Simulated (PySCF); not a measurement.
# NH3: NMR shifts at several levels of theory

How much do the NMR shifts of NH3 (`N`) depend on the level of theory, and what does each level cost?

Programs: PySCF 2.14.0, with density-fitted response routines of our own. Each step states its level of theory. These are calculated values for one molecule in the gas phase, unless marked as measured. Atoms count from 0, in the outputs and in this text.

## 1. Starting geometry

4 atoms, charge 0, multiplicity 1; geometry from: GFN2-xTB.

Bonds of the start (Å): N0–H1 1.01, N0–H2 1.01, N0–H3 1.01.

## 2. NMR shieldings: mPW1PW91/aug-cc-pVDZ

The job: settings as JSON, then the geometry in Å.

```
{"job": {"kind": "nmr", "xc": "mPW1PW91", "basis": "aug-cc-pVDZ", "pop": false}, "charge": 0, "multiplicity": 1}
N      0.005567     0.002694     0.269341
H      0.924501    -0.196064    -0.106804
H     -0.630350    -0.700539    -0.086466
H     -0.289484     0.898682    -0.098925
```

With the program's defaults for keys left out, this is: GIAO mPW1PW91/aug-cc-pVDZ NMR shielding, non-relativistic, gas phase.

Launch:

```sh
> OMP_NUM_THREADS=1 python probes_run.py task.json out
```

One launch serves the whole session: the jobs run in the order shown.

Log:

```text
coarse grid: 2928 points
cycle   1  E = -56.5216780412  dE = -8.382e-02  |g| = 3.654e-01  |ddm| = 3.208e+00
cycle   2  E = -56.4956254221  dE =  2.605e-02  |g| = 5.015e-01  |ddm| = 1.026e+00
cycle   3  E = -56.5522299242  dE = -5.660e-02  |g| = 1.574e-02  |ddm| = 6.130e-01
cycle   4  E = -56.5522862220  dE = -5.630e-05  |g| = 2.250e-03  |ddm| = 2.056e-02
cycle   5  E = -56.5522873461  dE = -1.124e-06  |g| = 3.238e-04  |ddm| = 2.710e-03
final grid: 27112 points
cycle   6  E = -56.5533969530  dE = -5.227e-06  |g| = 4.230e-03  |ddm| = 2.441e-02
cycle   7  E = -56.5533936974  dE =  3.256e-06  |g| = 5.807e-03  |ddm| = 1.253e-02
cycle   8  E = -56.5534009090  dE = -7.212e-06  |g| = 8.110e-05  |ddm| = 7.270e-03
cycle   9  E = -56.5534009107  dE = -1.763e-09  |g| = 2.471e-05  |ddm| = 1.248e-04
cycle  10  E = -56.5534009109  dE = -1.842e-10  |g| = 1.797e-06  |ddm| = 4.056e-05
converged SCF energy = -56.5534009109

GIAO shielding tensors (ppm)
atom      isotropic    diamagn.    paramagn.     s11        s22        s33       span
  0 N      270.629     291.817     -21.188    243.648    284.111    284.127     40.480
  1 H       31.841      30.154       1.687     26.325     27.347     41.850     15.525
  2 H       31.838      30.151       1.687     26.323     27.344     41.845     15.522
  3 H       31.838      30.152       1.686     26.324     27.344     41.846     15.522
```

Run time: 0.5 s. Hardware: 1 thread, shared host.

The references, computed at this level on geometries of the same kind, shield at (ppm): 1H TMS 31.91, 15N NH3 270.6. Their shielding less the atom's gives the shift. The references are single molecules in the gas phase, so shifts against H2O, NH3, PH3, H3PO4 or CFCl3 are not on the usual liquid scales and can be off by tens of ppm. This molecule is itself the reference for 15N, where its shift is zero by definition. Atoms listed in one row are averaged.

```csv
atoms,environment,σ (ppm),δ (ppm)
"H1, H2, H3",hydrogen on a nitrogen,31.84,0.07
N0,nitrogen bonded to 3 H,270.6,0.0
```

## 3. Nuclear shieldings: WP04/aug-cc-pVDZ

The job: settings as JSON, then the geometry in Å.

```
{"job": {"kind": "nmr", "xc": "WP04", "basis": "aug-cc-pVDZ", "pop": false}, "charge": 0, "multiplicity": 1}
N      0.005567     0.002694     0.269341
H      0.924501    -0.196064    -0.106804
H     -0.630350    -0.700539    -0.086466
H     -0.289484     0.898682    -0.098925
```

Method: GIAO WP04/aug-cc-pVDZ NMR shielding, non-relativistic, gas phase.

Log:

```text
coarse grid: 2928 points
cycle   1  E = -57.8501618778  dE = -4.582e-02  |g| = 5.800e-01  |ddm| = 3.714e+00
cycle   2  E = -57.7369848660  dE =  1.132e-01  |g| = 8.933e-01  |ddm| = 1.868e+00
cycle   3  E = -57.9238428538  dE = -1.869e-01  |g| = 2.405e-02  |ddm| = 1.138e+00
cycle   4  E = -57.9239969926  dE = -1.541e-04  |g| = 3.611e-03  |ddm| = 4.596e-02
cycle   5  E = -57.9239997729  dE = -2.780e-06  |g| = 6.814e-04  |ddm| = 4.503e-03
final grid: 27112 points
cycle   6  E = -57.9266578808  dE = -7.575e-06  |g| = 5.717e-03  |ddm| = 3.081e-02
cycle   7  E = -57.9266486545  dE =  9.226e-06  |g| = 8.717e-03  |ddm| = 1.920e-02
cycle   8  E = -57.9266649746  dE = -1.632e-05  |g| = 1.209e-04  |ddm| = 1.158e-02
cycle   9  E = -57.9266649779  dE = -3.317e-09  |g| = 2.351e-05  |ddm| = 1.442e-04
cycle  10  E = -57.9266649780  dE = -1.457e-10  |g| = 1.889e-06  |ddm| = 3.629e-05
converged SCF energy = -57.9266649780

GIAO shielding tensors (ppm)
atom      isotropic    diamagn.    paramagn.     s11        s22        s33       span
  0 N      258.014     284.461     -26.446    232.739    270.644    270.660     37.921
  1 H       31.946      29.924       2.022     26.626     28.006     41.207     14.581
  2 H       31.943      29.920       2.023     26.624     28.002     41.203     14.578
  3 H       31.944      29.922       2.021     26.625     28.003     41.204     14.579
```

It took 0.5 s on 1 thread, shared host.

Key values: δ N0 0.0, H1 0.27 ppm (means over like atoms).

## 4. NMR shieldings: B97-2/aug-cc-pVDZ

The job: settings as JSON, then the geometry in Å.

```
{"job": {"kind": "nmr", "xc": "B97-2", "basis": "aug-cc-pVDZ", "pop": false}, "charge": 0, "multiplicity": 1}
N      0.005567     0.002694     0.269341
H      0.924501    -0.196064    -0.106804
H     -0.630350    -0.700539    -0.086466
H     -0.289484     0.898682    -0.098925
```

With the program's defaults for keys left out, this is: GIAO B97-2/aug-cc-pVDZ NMR shielding, non-relativistic, gas phase.

Log:

```text
coarse grid: 2928 points
cycle   1  E = -56.5168600347  dE = -8.169e-02  |g| = 3.725e-01  |ddm| = 3.247e+00
cycle   2  E = -56.4857339398  dE =  3.113e-02  |g| = 5.268e-01  |ddm| = 1.077e+00
cycle   3  E = -56.5487160873  dE = -6.298e-02  |g| = 1.515e-02  |ddm| = 6.445e-01
cycle   4  E = -56.5487695308  dE = -5.344e-05  |g| = 2.444e-03  |ddm| = 2.137e-02
cycle   5  E = -56.5487708309  dE = -1.300e-06  |g| = 3.946e-04  |ddm| = 2.852e-03
final grid: 27112 points
cycle   6  E = -56.5488673331  dE = -8.094e-06  |g| = 1.705e-03  |ddm| = 2.470e-02
cycle   7  E = -56.5488668620  dE =  4.711e-07  |g| = 2.327e-03  |ddm| = 4.998e-03
cycle   8  E = -56.5488680235  dE = -1.162e-06  |g| = 7.992e-05  |ddm| = 2.969e-03
cycle   9  E = -56.5488680253  dE = -1.721e-09  |g| = 2.662e-05  |ddm| = 1.227e-04
cycle  10  E = -56.5488680254  dE = -1.917e-10  |g| = 1.621e-06  |ddm| = 3.806e-05
converged SCF energy = -56.5488680254

GIAO shielding tensors (ppm)
atom      isotropic    diamagn.    paramagn.     s11        s22        s33       span
  0 N      269.643     291.561     -21.919    242.776    283.068    283.084     40.308
  1 H       31.913      30.260       1.652     26.431     27.484     41.823     15.393
  2 H       31.910      30.257       1.653     26.429     27.481     41.819     15.390
  3 H       31.910      30.259       1.652     26.430     27.481     41.820     15.390
```

It took 0.4 s on 1 thread, shared host.

In short: δ N0 0.0, H1 0.07 ppm (means over like atoms).

## 5. NMR shieldings: BHandHLYP/aug-cc-pVDZ

The job: settings as JSON, then the geometry in Å.

```
{"job": {"kind": "nmr", "xc": "BHandHLYP", "basis": "aug-cc-pVDZ", "pop": false}, "charge": 0, "multiplicity": 1}
N      0.005567     0.002694     0.269341
H      0.924501    -0.196064    -0.106804
H     -0.630350    -0.700539    -0.086466
H     -0.289484     0.898682    -0.098925
```

Method: GIAO BHandHLYP/aug-cc-pVDZ NMR shielding, non-relativistic, gas phase.

Log:

```text
coarse grid: 2928 points
cycle   1  E = -56.5081482482  dE = -1.074e-01  |g| = 2.971e-01  |ddm| = 3.125e+00
cycle   2  E = -56.5103332513  dE = -2.185e-03  |g| = 2.918e-01  |ddm| = 7.159e-01
cycle   3  E = -56.5287397191  dE = -1.841e-02  |g| = 1.748e-02  |ddm| = 3.819e-01
cycle   4  E = -56.5288101873  dE = -7.047e-05  |g| = 2.422e-03  |ddm| = 2.218e-02
cycle   5  E = -56.5288121870  dE = -2.000e-06  |g| = 3.105e-04  |ddm| = 3.947e-03
final grid: 27112 points
cycle   6  E = -56.5304960729  dE = -2.534e-06  |g| = 1.870e-03  |ddm| = 1.154e-02
cycle   7  E = -56.5304960572  dE =  1.569e-08  |g| = 1.976e-03  |ddm| = 5.060e-03
cycle   8  E = -56.5304968766  dE = -8.194e-07  |g| = 5.309e-05  |ddm| = 2.569e-03
cycle   9  E = -56.5304968787  dE = -2.147e-09  |g| = 1.221e-05  |ddm| = 1.605e-04
cycle  10  E = -56.5304968788  dE = -9.901e-11  |g| = 2.632e-06  |ddm| = 3.084e-05
converged SCF energy = -56.5304968788

GIAO shielding tensors (ppm)
atom      isotropic    diamagn.    paramagn.     s11        s22        s33       span
  0 N      270.036     289.099     -19.063    244.138    282.976    282.994     38.856
  1 H       31.786      30.037       1.748     26.196     27.252     41.908     15.712
  2 H       31.782      30.033       1.749     26.194     27.249     41.904     15.709
  3 H       31.783      30.035       1.748     26.195     27.249     41.905     15.710
```

Wall time 0.5 s (1 thread, shared host).

This run: δ N0 0.0, H1 0.29 ppm (means over like atoms).

## 6. Nuclear shieldings: CAM-B3LYP/aug-cc-pVDZ

The job: settings as JSON, then the geometry in Å.

```
{"job": {"kind": "nmr", "xc": "CAM-B3LYP", "basis": "aug-cc-pVDZ", "pop": false}, "charge": 0, "multiplicity": 1}
N      0.005567     0.002694     0.269341
H      0.924501    -0.196064    -0.106804
H     -0.630350    -0.700539    -0.086466
H     -0.289484     0.898682    -0.098925
```

With the program's defaults for keys left out, this is: GIAO CAM-B3LYP/aug-cc-pVDZ NMR shielding, non-relativistic, gas phase.

Log:

```text
coarse grid: 2928 points
cycle   1  E = -56.5105173536  dE = -1.029e-01  |g| = 3.327e-01  |ddm| = 3.223e+00
cycle   2  E = -56.5082895990  dE =  2.228e-03  |g| = 3.662e-01  |ddm| = 8.333e-01
cycle   3  E = -56.5366350984  dE = -2.835e-02  |g| = 1.776e-02  |ddm| = 4.660e-01
cycle   4  E = -56.5367069601  dE = -7.186e-05  |g| = 3.187e-03  |ddm| = 2.032e-02
cycle   5  E = -56.5367103847  dE = -3.425e-06  |g| = 5.260e-04  |ddm| = 6.067e-03
final grid: 27112 points
cycle   6  E = -56.5394864979  dE = -3.999e-06  |g| = 2.529e-03  |ddm| = 1.544e-02
cycle   7  E = -56.5394861624  dE =  3.355e-07  |g| = 2.899e-03  |ddm| = 7.010e-03
cycle   8  E = -56.5394878886  dE = -1.726e-06  |g| = 5.094e-05  |ddm| = 3.745e-03
cycle   9  E = -56.5394878902  dE = -1.680e-09  |g| = 1.447e-05  |ddm| = 1.370e-04
cycle  10  E = -56.5394878904  dE = -1.321e-10  |g| = 3.299e-06  |ddm| = 3.095e-05
converged SCF energy = -56.5394878904

GIAO shielding tensors (ppm)
atom      isotropic    diamagn.    paramagn.     s11        s22        s33       span
  0 N      271.717     284.568     -12.851    244.921    285.107    285.124     40.203
  1 H       31.756      29.707       2.049     26.229     27.224     41.814     15.585
  2 H       31.752      29.702       2.050     26.227     27.221     41.809     15.582
  3 H       31.753      29.705       2.048     26.228     27.221     41.810     15.583
```

Wall time 0.6 s (1 thread, shared host).

This run: δ N0 0.0, H1 0.20 ppm (means over like atoms).

## 7. Nuclear shieldings: wB97X-D/aug-cc-pVDZ

The job: settings as JSON, then the geometry in Å.

```
{"job": {"kind": "nmr", "xc": "wB97X-D", "basis": "aug-cc-pVDZ", "pop": false}, "charge": 0, "multiplicity": 1}
N      0.005567     0.002694     0.269341
H      0.924501    -0.196064    -0.106804
H     -0.630350    -0.700539    -0.086466
H     -0.289484     0.898682    -0.098925
```

With the program's defaults for keys left out, this is: GIAO wB97X-D/aug-cc-pVDZ NMR shielding, non-relativistic, gas phase.

Log:

```text
coarse grid: 2928 points
cycle   1  E = -56.5219057326  dE = -1.150e-01  |g| = 3.266e-01  |ddm| = 3.167e+00
cycle   2  E = -56.5280408409  dE = -6.135e-03  |g| = 3.114e-01  |ddm| = 7.887e-01
cycle   3  E = -56.5478962205  dE = -1.986e-02  |g| = 1.762e-02  |ddm| = 4.149e-01
cycle   4  E = -56.5479890692  dE = -9.285e-05  |g| = 4.730e-03  |ddm| = 2.280e-02
cycle   5  E = -56.5479998981  dE = -1.083e-05  |g| = 7.142e-04  |ddm| = 1.194e-02
cycle   6  E = -56.5480003112  dE = -4.131e-07  |g| = 1.020e-04  |ddm| = 2.278e-03
final grid: 27112 points
cycle   7  E = -56.5502060742  dE = -2.106e-05  |g| = 5.491e-03  |ddm| = 4.518e-02
cycle   8  E = -56.5502066421  dE = -5.679e-07  |g| = 5.615e-03  |ddm| = 1.442e-02
cycle   9  E = -56.5502129674  dE = -6.325e-06  |g| = 1.924e-04  |ddm| = 7.578e-03
cycle  10  E = -56.5502130009  dE = -3.352e-08  |g| = 5.102e-05  |ddm| = 6.426e-04
cycle  11  E = -56.5502130041  dE = -3.227e-09  |g| = 1.599e-05  |ddm| = 1.511e-04
cycle  12  E = -56.5502130045  dE = -3.439e-10  |g| = 1.664e-06  |ddm| = 5.769e-05
converged SCF energy = -56.5502130045

GIAO shielding tensors (ppm)
atom      isotropic    diamagn.    paramagn.     s11        s22        s33       span
  0 N      270.724     289.153     -18.429    244.265    283.948    283.959     39.694
  1 H       31.841      29.951       1.890     26.310     27.362     41.852     15.542
  2 H       31.839      29.950       1.889     26.309     27.359     41.849     15.539
  3 H       31.840      29.951       1.889     26.310     27.359     41.849     15.540
```

Run time: 0.6 s. Hardware: 1 thread, shared host.

This run: δ N0 0.0, H1 0.15 ppm (means over like atoms).

(Continued in part 2 of 2.)
